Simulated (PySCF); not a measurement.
Work out the structure from these simulated measurements.

Formula: C6H6N2.

- Rotational structure: rotational constants A, B, C: 5.466, 1.715, 1.325 GHz [GFN2-xTB]
- Dipole: 1.48 D [PBE0/def2-SVPD]
- 1H NMR: chemical shifts (computed TMS as zero) by class: 8.78 (1 H), 8.33 (1 H), 8.01 (1 H), 7.57 (1 H), 7.49 (1 H), 7.24 (1 H) ppm [GIAO PBE0/pcSseg-1]
- UV, strongest line: among the 8 lowest singlet transitions: S5 at 5.57 eV (222 nm, f = 0.153) [TDDFT PBE0/def2-SVPD]
- Polarisability: 84.9 au [PBE0/def2-SVPD]
- Triplet: lowest triplet excitation (Tamm–Dancoff): 3.34 eV [TDA PBE0/def2-SVPD]
- Couplings: largest of the computed one-bond spin–spin couplings (means over like bonds): 13C–1H +186.0, 13C–1H +182.1, 13C–1H +171.8, 13C–1H +168.8, 13C–1H +168.3, 13C–1H +166.1, 13C–13C +73.1, 13C–13C +61.3 Hz [B3LYP/pcJ-1, spin–dipole term left out]
- UV, first state: lowest singlet excitation: 4.24 eV (293 nm, f = 0.081) [TDDFT PBE0/def2-SVPD]
- 13C NMR: chemical shifts (computed TMS as zero) by class: 166.3 (1 C), 160.6 (1 C), 155.4 (1 C), 143.3 (1 C), 126.0 (1 C), 125.9 (1 C) ppm [GIAO PBE0/pcSseg-1]

Electronic properties: PySCF, gas phase, density fitting. Levels stand in brackets. Geometry: GFN2-xTB, one conformer, isolated molecule. NMR classes are plain means over equivalent atoms (diastereotopic ones count apart unless rotation or inversion swaps them), as if these changed places fast.

Task: What is the compound? Reason from the data.

Result: Numbering: `[CH2:1]=[N:2][c:3]1[cH:4][cH:5][cH:6][cH:7][n:8]1`. Its formula, C6H6N2, gives 5 degrees of unsaturation: 1 ring and 4 π bonds in the structure found (Kekulé form). 6 carbons fall into 6 classes; from least to most shielded: aromatic carbon bearing nitrogen [C3] (166.3 ppm), imine carbon [C1] (160.6 ppm), aromatic CH next to a ring nitrogen [C7] (155.4 ppm), aromatic CH carbon [C5] (143.3 ppm), aromatic CH carbon [C6] (126.0 ppm), aromatic CH carbon [C4] (125.9 ppm). Hydrogen classes from least to most shielded: 1 H on an aromatic CH next to a ring nitrogen, C7 (8.78 ppm), 1 H on an imine carbon, C1 (8.33 ppm), 1 H on an aromatic CH carbon, C5 (8.01 ppm), 1 H on an imine carbon, C1 (7.57 ppm), 1 H on an aromatic CH carbon, C4 (7.49 ppm), 1 H on an aromatic CH carbon, C6 (7.24 ppm). The couplings run between: +186.0 Hz, imine carbon [C1] and its hydrogen; +182.1 Hz, aromatic CH next to a ring nitrogen [C7] and its hydrogen; +171.8 Hz, aromatic CH carbon [C4] and its hydrogen; +168.8 Hz, aromatic CH carbon [C6] and its hydrogen; +168.3 Hz, imine carbon [C1] and its hydrogen; +166.1 Hz, aromatic CH carbon [C5] and its hydrogen; +73.1 Hz, aromatic carbon bearing nitrogen [C3] and aromatic CH carbon [C4]; +61.3 Hz, aromatic CH carbon [C4] and aromatic CH carbon [C5]. S1 is mainly HOMO→LUMO (weight 0.77); the largest Löwdin shares of the orbital it empties are 0.27 on the imine nitrogen, 0.15 on an aromatic CH carbon, 0.12 on an aromatic CH carbon and 0.11 on the aromatic carbon bearing nitrogen, of the orbital it fills 0.26 on the imine carbon, 0.19 on the imine nitrogen, 0.10 on the aromatic carbon bearing nitrogen and 0.10 on an aromatic CH carbon. The optimised geometry has point group C1 and is an asymmetric top. Structure: `C=Nc1ccccn1`. Computed isomers that give other values at the same levels: `c1cc2[nH]ccc2[nH]1` (smallest rotational constant: 1.565 GHz; this holds for the one conformer computed); `N#CC/C=C/CC#N` (13C chemical shifts (computed TMS as zero) by class: 134.8 (2 C), 120.6 (2 C), 23.0 (2 C) ppm); `CC/C(C#N)=C/C#N` (rotational constant A: 3.432 GHz; this holds for the one conformer computed). The assignments are read from this structure; whether some other isomer fits the data as well wasn't checked.

The values belong to the conformer `[CH2:1]=[N:2][c:3]1[cH:4][cH:5][cH:6][cH:7][n:8]1`: C1–N2–C3–C4 -146°.

Cost: 6 timed runs behind this (inputs of 14 atoms) took 20 to 53 s of wall time each (median 35 s), on one thread of Arm Neoverse V2 (where recorded). Among them: PBE0/pcSseg-1 NMR shielding (2 runs), 20 to 22 s each; B3LYP/pcJ-1 indirect spin-spin coupling, 48 s; TDDFT PBE0/def2-SVPD, 53 s. This isn't a like-for-like benchmark. Some hosts were shared, so the times are rough.
